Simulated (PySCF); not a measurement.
ClNa, charge -1, doublet, at the geometry of the source list (a state made from the parent by changing its charge; the spin is typed, not shown lowest) (in this run its highest filled SCF level lies above zero, so its values depend strongly on the basis, on diffuse functions most of all). Base run: PBE0/pcseg-1 (PySCF).

PySCF was given this input:
```python
from pyscf import gto, scf, dft

mol = gto.Mole()
mol.atom = '''
    Na   -0.689200   -0.608700   -0.647300
    Cl    0.689200    0.608700    0.647300
'''
mol.basis = 'pcseg-1'
mol.charge = -1
mol.spin = 1
mol.verbose = 3
mol.build()

mf = dft.UKS(mol)
mf.xc = 'pbe0'
mf.kernel()
```

Variants of this job, named by their change:

| change | ΔE vs base (mEh) | fitting functions | outcome |
|---|---|---|---|
| base | 0.000 | - | converged |
| auxbasis = def2-svp-ri | -503.6 | 113 | converged |
| auxbasis = def2-universal-jkfit | -0.024 | 240 | converged |
| auxbasis = cc-pvqz-jkfit | - | - | stopped with an error |
| auxbasis = default (with mf = mf.density_fit()) | -0.057 | 296 | converged |
| auxbasis = cc-pvtz-ri | -10.718 | 244 | converged |
| exchange = seminumerical (SGX) (with mf = sgx.sgx_fit(mf, auxbasis='def2-universal-jfit'); with mf.with_df.dfj = True) | -0.224 | 107 | converged |
| auxbasis = cc-pvtz-jkfit | - | - | stopped with an error |
| auxbasis = def2-universal-jfit | 576.6 | 107 | converged |
| auxbasis = def2-tzvp-ri | -25.890 | 212 | converged |

A fitting set is made for a task (jfit for Coulomb, jkfit for Coulomb and exchange, ri for correlation) and for a family of orbital bases.

Open shells are given as the SCF converged; they aren't shown to be the lowest states, and a large step between rows can be another state.

- auxbasis = cc-pvqz-jkfit: ended with `pyscf.lib.exceptions.BasisNotFoundError: Basis set not found for Na in cc-pvqz-jkfit`
- auxbasis = cc-pvtz-jkfit: ended with `pyscf.lib.exceptions.BasisNotFoundError: Basis set not found for Na in cc-pvtz-jkfit`
